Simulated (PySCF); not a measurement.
Isomers of C6H10. Method: PySCF 2.14.0, density-fitted response routines, TDDFT CAM-B3LYP/def2-SVPD, vertical, gas phase, core orbitals frozen in the response. Geometries: GFN2-xTB; one conformer of each isolated species. Triplets are in the Tamm–Dancoff approximation. 'Strongest' means the level of largest summed f among the lowest 8 singlets; it needn't be the same kind of state in each.

Task: Rank by computed HOMO energy, lowest first.
A. `C#CC(C)(C)C`
B. `C=C/C=C\CC`
C. `C=C1CC(C)C1`
D. `C=CC1CCC1`
E. `CCC1=CCC1`

Result: A (-9.09 eV), D (-8.60 eV), C (-8.35 eV), E (-8.12 eV), B (-7.74 eV).

```csv
SMILES,HOMO (eV),α (au),T1 (eV),strongest (eV),LUMO (eV),S1 mainly
C#CC(C)(C)C,-9.09,70.4,5.59,7.56,1.30,H-1/H→L+2 (≥16%)
C=CC1CCC1,-8.60,69.9,4.48,7.36,1.49,H→L+1 (49%)
C=C1CC(C)C1,-8.35,70.3,4.26,6.87,1.31,H→L (88%)
CCC1=CCC1,-8.12,69.2,4.40,7.14,1.45,H→L (88%)
C=C/C=C\CC,-7.74,80.0,3.21,5.78,0.41,H→L (98%)
```

H and L stand for HOMO and LUMO. A slash joins orbitals within 0.01 eV of each other, whose weights are summed (≥ marks a lower bound).

- `C#CC(C)(C)C`: Löwdin shares by element: HOMO (one of a set within 0.03 eV) carbon 89% or more; LUMO carbon 49% or more (atoms not listed hold the other 51%).
- `C=CC1CCC1`: Löwdin shares by element: HOMO carbon 81% or more (atoms not listed hold the other 19%); LUMO carbon 62% or more, hydrogen 5% or more (atoms not listed hold the other 33%).
- `C=C1CC(C)C1`: Löwdin shares by element: HOMO carbon 82% or more (atoms not listed hold the other 18%); LUMO carbon 56% or more (atoms not listed hold the other 44%).
- `CCC1=CCC1`: Löwdin shares by element: HOMO carbon 79% or more (atoms not listed hold the other 21%); LUMO carbon 47% or more (atoms not listed hold the other 53%).
- `C=C/C=C\CC`: Löwdin shares by element: HOMO carbon 83% or more (atoms not listed hold the other 17%); LUMO carbon 77% or more (atoms not listed hold the other 23%).

Time and hardware: 5 timed runs behind this (TDDFT CAM-B3LYP/def2-SVPD; inputs of 16 atoms) took 31 to 63 s of wall time each (median 35 s), on one thread (processor not recorded).
